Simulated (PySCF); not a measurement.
Gas-phase reaction: CH₃SiH + C₄H₆ (cyclic) → SiH₄ + C₅H₆ (cyclopentadiene)

Method: PySCF energies (xtb for GFN2) plus ideal-gas RRHO corrections (1 bar). † marks an energy on the PBE0/def2-TZVP geometry and frequencies; other levels use their own. CCSD(T) freezes the core. All species are closed-shell singlets. CH₃SiH: computed as isolated molecules; such fragments, hydroxides, amides, oligomers or adducts are transient or little studied in the gas. CCSD(T) isn't extrapolated to the basis-set limit. The harmonic model lacks anharmonicity and excited electronic states, which grow with temperature; levels with a mode under 35 cm⁻¹ are left out. Internal rotation in CH₃SiH is treated as a harmonic vibration of one conformer, which makes the entropy rough. Warning, point group unlike the PBE0 one: C₅H₆ (cyclopentadiene) (GFN2-xTB).

```json
[
 {"level": "BLYP/def2-TZVP†", "ΔE electronic, kJ": "-189", "ΔH°(298 K), kJ": "-203", "ΔS°(298 K), J/K": "-45", "ΔG°(600 K), kJ": "-176"},
 {"level": "CCSD(T)/def2-SVP†", "ΔE electronic, kJ": "-196", "ΔH°(298 K), kJ": "-209", "ΔS°(298 K), J/K": "-45", "ΔG°(600 K), kJ": "-182"},
 {"level": "GFN2-xTB", "ΔE electronic, kJ": "-234", "ΔH°(298 K), kJ": "-252", "ΔS°(298 K), J/K": "-34", "ΔG°(600 K), kJ": "-232"},
 {"level": "PBE0/def2-TZVP", "ΔE electronic, kJ": "-189", "ΔH°(298 K), kJ": "-202", "ΔS°(298 K), J/K": "-45", "ΔG°(600 K), kJ": "-175"},
 {"level": "r2SCAN/def2-TZVP†", "ΔE electronic, kJ": "-208", "ΔH°(298 K), kJ": "-221", "ΔS°(298 K), J/K": "-45", "ΔG°(600 K), kJ": "-194"}
]
```
ΔH° is lowest at GFN2-xTB and highest at PBE0/def2-TZVP. No reference value is set beside these.
